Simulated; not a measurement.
Saddle point of CH6FN3, singlet (CH₅N₃ ([NH][C]([NH2])[NH2]) + HF → CH₅N₃ ([NH][C]([NH2])[NH2]) + HF; bonds formed: H1–F7, N5–H6; bonds broken: H1–N2, H6–F7), PBE0-D4/def2-TZVP structure:

H1  (0.444, -1.485, 0.788)
N2  (0.435, -1.086, -0.238)
C3  (-0.009, 0.156, -0.243)
N4  (0.017, 0.917, -1.370)
N5  (-0.457, 0.633, 0.902)
H6  (-0.283, -0.089, 1.713)
F7  (0.171, -1.343, 2.155)
H8  (0.884, -1.470, -1.049)
H9  (-0.561, 1.738, -1.389)
H10  (0.098, 0.438, -2.250)
H11  (-0.739, 1.591, 0.983)
(Å)

Energies are electronic, without zero-point energy. Barriers and step energies count from the start structure reached by relaxing down the imaginary mode; all methods use the PBE0-D4 structures, on which another method's saddle can fall below an end. Program: an electronic-structure code. Basis: def2-TZVPP, with def2-QZVPP for the basis limit. Cores are frozen in the correlated methods. B3LYP uses VWN-RPA correlation. Extrapolation: Hartree–Fock as exp(−7.88 √X), correlation as X^−2.97.

| method | barrier (kcal/mol) | step energy (kcal/mol) |
| --- | --- | --- |
| SPW92 | -0.20 | 0.00 |
| PBE-D4 | ? | 0.00 |
| BLYP-D4 | 5.43 | 0.00 |
| r2SCAN-D4 | 5.12 | 0.00 |
| B97M-V | 7.75 | 0.00 |
| PBE0-D4 | 5.88 | 0.00 |
| B3LYP-D4 | ? | 0.00 |
| r2SCAN0-D4 | 6.34 | 0.00 |
| BHLYP-D4 | 7.81 | 0.00 |
| CAM-B3LYP-D4 | 5.67 | 0.00 |
| wB97X-V | 6.84 | 0.00 |
| wB97M-V | ? | 0.00 |
| B2PLYP | 7.17 | 0.00 |
| PBE-QIDH | 7.22 | 0.00 |
| RPA on PBE | 9.38 | 0.00 |
| HF | 12.40 | 0.00 |
| MP2 | 8.37 | 0.00 |
| CCSD | 9.71 | 0.00 |
| CCSD(T) | 9.03 | 0.00 |

Task: Fill in the withheld barriers. (Judge from chemistry; the value comes from the calculation.)

Result: Computed: B3LYP-D4 6.29; wB97M-V 7.22; PBE-D4 4.37 kcal/mol. Each is the energy of the saddle less that of the start structure, by the same method.

For comparison, the barrier by CCSD(T) at an estimated basis limit (MP2 extrapolated from triple and quadruple zeta, plus CCSD(T) − MP2 in triple zeta) is 7.71 kcal/mol.

T1 diagnostic: at most 0.014.

Labels in which every atom is bracketed show which atoms are joined, not bond orders.

For scale, one of the runs: CCSD(T)/def2-TZVPP, 239 basis functions, launched by `dft run in.yaml --threads 4 --pin off --events-out ev --progress --plain --max-ram 9574MiB`. Hardware: 4 CPU threads of a Oxide Virtual Turin-like, shared host. Wall time 95 s; peak host memory 5 GiB.
